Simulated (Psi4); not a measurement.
**C4H8O (2-butanone) at B3LYP/6-31G(d) (spherical functions)**

Aim: the energy change on altering one bond length of C4H8O (2-butanone) at B3LYP/6-31G* (spherical functions), from 2 runs. 

The results are computed with Psi4 1.11.

### Step 1. The molecule

The species is C4H8O (13 atoms), meant as a singlet with charge 0. As SMILES, `CCC(C)=O`. The shape is that of a PBE0-D4/def2-TZVP optimisation. This is one conformer, not always the lowest.

Bond lengths: C1–C2 1.527 Å, C2–C3 1.512 Å, C3–C4 1.505 Å, C3–O5 1.206 Å, C1–H6 1.091 Å, C1–H7 1.092 Å, C1–H8 1.093 Å, C2–H9 1.094 Å, C2–H10 1.092 Å, C4–H11 1.093 Å, C4–H12 1.095 Å, C4–H13 1.088 Å. Some angles: C1–C2–C3 110.3°, C2–C3–C4 116.7°, C2–C3–O5 121.3°, C4–C3–O5 121.9°, C1–C2–H9 109.9°, C1–C2–H10 110.0°, C3–C2–H9 110.1°, C3–C2–H10 107.8°, C2–C1–H6 110.6°, C2–C1–H7 110.5°.

### Step 2. Energy and forces at B3LYP/6-31G(d) (spherical functions)

c4h8o.xyz

```xyz
13
C4H8O
C     -1.145600     1.128600    -0.438000
C      0.104000     0.866600     0.400200
C      0.917600    -0.253800    -0.206600
C      0.580900    -1.652300     0.236700
O      1.778900    -0.032900    -1.021800
H     -1.729800     1.946300    -0.012200
H     -0.871200     1.401500    -1.458700
H     -1.791800     0.248500    -0.484700
H     -0.181700     0.612400     1.425300
H      0.731300     1.759600     0.423400
H     -0.499800    -1.816400     0.230900
H      0.914800    -1.787200     1.270500
H      1.077500    -2.382200    -0.399800
```

calc.py

```python
import psi4

psi4.set_memory(1600000000)
psi4.set_num_threads(1)
psi4.set_output_file('psi4.out', False)

with open('c4h8o.xyz') as f:
    atoms = ''.join(f.readlines()[2:])
geom = psi4.geometry('0 1\n' + atoms + 'symmetry c1')

psi4.set_options({
    'basis': '6-31G*',
    'puream': True,
    'e_convergence': 1e-09,
    'd_convergence': 1e-08,
    'scf_type': 'pk',
    'dft_radial_points': 99,
    'dft_spherical_points': 590,
})

result, w = psi4.gradient('B3LYP', molecule=geom, return_wfn=True)
psi4.oeprop(w, 'WIBERG_LOWDIN_INDICES', 'LOWDIN_CHARGES', 'MAYER_INDICES', title='B3LYP')
print('gradient / Eh bohr^-1')
print(result.np.round(6))
print(f'energy = {w.energy():.10f} Eh')
```

Command:

```
$ python calc.py
```

psi4.out:

```text
[...]
  Running in c1 symmetry.
[...]
  Nuclear repulsion =  176.998044709955337
[...]
  Multiplicity = 1
[...]
  Nalpha       = 20
  Nbeta        = 20
[...]
    Number of basis functions: 86
[...]
   @RKS iter   1:  -232.08255135798296   -3.41956e-01   1.01563e-02 DIIS/ADIIS
[...]
   @RKS iter  12:  -232.46319369330681   -1.81899e-12   7.69793e-09 DIIS
[...]
    Orbital Energies [Eh]
    ---------------------
    Doubly Occupied:
       1A    -19.128079     2A    -10.265062     3A    -10.183145
       4A    -10.180312     5A    -10.178962     6A     -1.038059
       7A     -0.791380     8A     -0.735170     9A     -0.645030
      10A     -0.527093    11A     -0.471340    12A     -0.463163
      13A     -0.445139    14A     -0.413819    15A     -0.406107
      16A     -0.386591    17A     -0.369927    18A     -0.353002
      19A     -0.340117    20A     -0.238930
[...]
  @RKS Final Energy:  -232.46319369330681
   => Energetics <=
    Nuclear Repulsion Energy =            176.9980447099553373
    One-Electron Energy =                -664.4181226536427403
    Two-Electron Energy =                 281.9255740942539319
    DFT Exchange-Correlation Energy =     -26.9686898438733671
    Empirical Dispersion Energy =           0.0000000000000000
    VV10 Nonlocal Energy =                  0.0000000000000000
    Total Energy =                       -232.4631936933068062
[...]
 Multipole Moments:
 ------------------------------------------------------------------------------------
     Multipole            Electronic (a.u.)      Nuclear  (a.u.)        Total (a.u.)
 ------------------------------------------------------------------------------------
 L = 1.  Multiply by 2.5417464519 to convert [e a0] to [Debye]
 Dipole X            :          4.6712680           -5.4827707           -0.8115027
 Dipole Y            :         -0.0745456           -0.0712753           -0.1458209
 Dipole Z            :         -1.8397272            2.5349432            0.6952160
 Magnitude           :                                                    1.0784830
[...]
  -Total Gradient:
     Atom            X                  Y                   Z
    ------   -----------------  -----------------  -----------------
       1        0.003878070966    -0.001723552494     0.001896932493
       2       -0.001046448003    -0.002107341268    -0.004193763324
       3        0.006195073619     0.001880553714    -0.006880702749
       4        0.001467877107     0.004193672866    -0.002049028128
       5       -0.013981482777    -0.003708712257     0.013398114183
       6        0.001594713701    -0.001885489958    -0.000665721198
       7       -0.000333461006    -0.000587572585     0.002203871722
       8        0.001620091429     0.001735733812     0.000286982992
       9        0.000784743952    -0.000317858645    -0.002402187774
      10       -0.000911676740    -0.002024210987    -0.000399551169
      11        0.002277974181     0.001411957347    -0.000047405678
      12       -0.000626160909     0.001316386794    -0.002352458889
[...]
```

Standard output:

```text
gradient / Eh bohr^-1
[[ 3.8780e-03 -1.7240e-03  1.8970e-03]
 [-1.0460e-03 -2.1070e-03 -4.1940e-03]
 [ 6.1950e-03  1.8810e-03 -6.8810e-03]
 [ 1.4680e-03  4.1940e-03 -2.0490e-03]
 [-1.3981e-02 -3.7090e-03  1.3398e-02]
 [ 1.5950e-03 -1.8850e-03 -6.6600e-04]
 [-3.3300e-04 -5.8800e-04  2.2040e-03]
 [ 1.6200e-03  1.7360e-03  2.8700e-04]
 [ 7.8500e-04 -3.1800e-04 -2.4020e-03]
 [-9.1200e-04 -2.0240e-03 -4.0000e-04]
 [ 2.2780e-03  1.4120e-03 -4.7000e-05]
 [-6.2600e-04  1.3160e-03 -2.3520e-03]
 [-9.2200e-04  1.8210e-03  1.2090e-03]]
energy = -232.4631936933 Eh
```

It took 33 s on 1 thread of Intel Xeon Platinum 8488C (Sapphire Rapids), shared host; peak memory 0.87 GiB.

### Step 3. The distorted shape

job.in

```
memory 1600 mb

molecule {
  0 1
  C
  C 1 R2
  C 2 R3 1 A3
  C 3 R4 2 A4 1 D4
  O 3 R5 4 A5 2 D5
  H 1 R6 2 A6 3 D6
  H 1 R7 6 A7 2 D7
  H 1 R8 6 A8 7 D8
  H 2 R9 3 A9 5 D9
  H 2 R10 9 A10 3 D10
  H 4 R11 3 A11 5 D11
  H 4 R12 11 A12 3 D12
  H 4 R13 11 A13 12 D13

  R2 = 1.9855
  R3 = 1.51177
  A3 = 110.31423
  R4 = 1.505219
  A4 = 116.7423
  D4 = -88.75306
  R5 = 1.206311
  A5 = 121.92931
  D5 = -178.84759
  R6 = 1.091434
  A6 = 110.63073
  D6 = -179.20269
  R7 = 1.091604
  A7 = 108.18219
  D7 = -121.1791
  R8 = 1.092855
  A8 = 107.66916
  D8 = -116.55654
  R9 = 1.094108
  A9 = 110.14589
  D9 = -148.40196
  R10 = 1.091555
  A10 = 108.67653
  D10 = -117.87651
  R11 = 1.093103
  A11 = 111.04291
  D11 = -132.96884
  R12 = 1.094728
  A12 = 106.74172
  D12 = 118.59866
  R13 = 1.088346
  A13 = 110.32396
  D13 = 118.64773
  symmetry c1
}

set basis 6-31G*
set reference rks
set puream true
set e_convergence 1e-09
set d_convergence 1e-08
set scf_type pk
set dft_radial_points 99
set dft_spherical_points 590

E, wfn = gradient('b3lyp', return_wfn=True)
oeprop(wfn, 'DIPOLE', 'QUADRUPOLE', 'WIBERG_LOWDIN_INDICES')
```

Command:

```
$ psi4 -n 1 job.in job.out
```

job.out:

```text
[...]
  Running in c1 symmetry.
[...]
  Nuclear repulsion =  169.255203460819843
[...]
  Multiplicity = 1
[...]
  Nalpha       = 20
  Nbeta        = 20
[...]
    Number of basis functions: 86
[...]
   @RKS iter   1:  -232.08165351371025   -6.95520e-01   9.50613e-03 DIIS/ADIIS
[...]
   @RKS iter  12:  -232.41435657678829   -6.22435e-12   9.14830e-09 DIIS
[...]
  @RKS Final Energy:  -232.41435657678829
   => Energetics <=
    Nuclear Repulsion Energy =            169.2552034608198426
    One-Electron Energy =                -649.0361459282764827
    Two-Electron Energy =                 274.2316735064410409
    DFT Exchange-Correlation Energy =     -26.8650876157727261
    Empirical Dispersion Energy =           0.0000000000000000
    VV10 Nonlocal Energy =                  0.0000000000000000
    Total Energy =                       -232.4143565767882933
[...]
  -Total Gradient:
     Atom            X                  Y                   Z
    ------   -----------------  -----------------  -----------------
       1        0.000516365314    -0.000309606223    -0.051452528073
       2        0.000429602019     0.000471464804     0.052226952019
       3        0.009080548218    -0.008155936843     0.016671483800
       4        0.005203333170     0.000600485515    -0.001383627356
       5       -0.018270080926     0.009673583961    -0.005877069833
       6       -0.000171318480    -0.003911160017    -0.009907243656
       7       -0.002899679363     0.001898672205    -0.010291644710
       8        0.002975534187     0.001895225086    -0.009974216369
       9        0.002456939363    -0.002578957247     0.010547104305
      10       -0.002976109293    -0.001944490848     0.010634266214
      11        0.001506017801     0.000086207165     0.001700525836
      12        0.002268107478     0.000032641323    -0.002171087760
[...]
 Multipole Moments:
 ------------------------------------------------------------------------------------
     Multipole            Electronic (a.u.)      Nuclear  (a.u.)        Total (a.u.)
 ------------------------------------------------------------------------------------
 L = 1.  Multiply by 2.5417464519 to convert [e a0] to [Debye]
 Dipole X            :          3.3294460           -4.2173179           -0.8878719
 Dipole Y            :         -2.4669896            3.0339616            0.5669720
 Dipole Z            :          3.2869592           -3.6540792           -0.3671200
 Magnitude           :                                                    1.1155944
 L = 2.  Multiply by 1.3450342976 to convert [e a0^2] to [Debye ang]
 Quadrupole XX       :       -134.8317993          110.2101783          -24.6216210
 Quadrupole XY       :        -17.4045701           19.2372340            1.8326639
[...]
```

It took 32 s on 1 thread of Intel Xeon Platinum 8488C (Sapphire Rapids), shared host; peak memory 1.1 GiB.

### Step 4. Outcome

At B3LYP/6-31G* (spherical functions):

| quantity | value |
| --- | --- |
| first shape: total energy | -232.46319 Eh |
| first shape: dipole moment | 2.74 D |
| first shape: HOMO energy | -6.50 eV |
| first shape: LUMO energy | -0.20 eV |
| first shape: HOMO–LUMO gap | 6.30 eV |
| first shape: largest force on an atom | 1.014 eV/Å |
| distorted shape: total energy | -232.41436 Eh |
| distorted shape: dipole moment | 2.84 D |
| distorted shape: HOMO energy | -6.48 eV |
| distorted shape: LUMO energy | -0.68 eV |
| distorted shape: HOMO–LUMO gap | 5.80 eV |
| distorted shape: largest force on an atom | 2.686 eV/Å |
| energy change with the C1–C2 bond stretched from 1.527 to 1.985 Å | 1.329 eV |

What this shows: With the C1–C2 bond stretched from 1.527 to 1.985 Å the energy rises by 1.33 eV (128 kJ/mol). The first shape isn't relaxed at this level, so the change isn't measured from a minimum. The largest force (first shape) is 1.01 eV/Å: the shape isn't a stationary point for this species at this level.
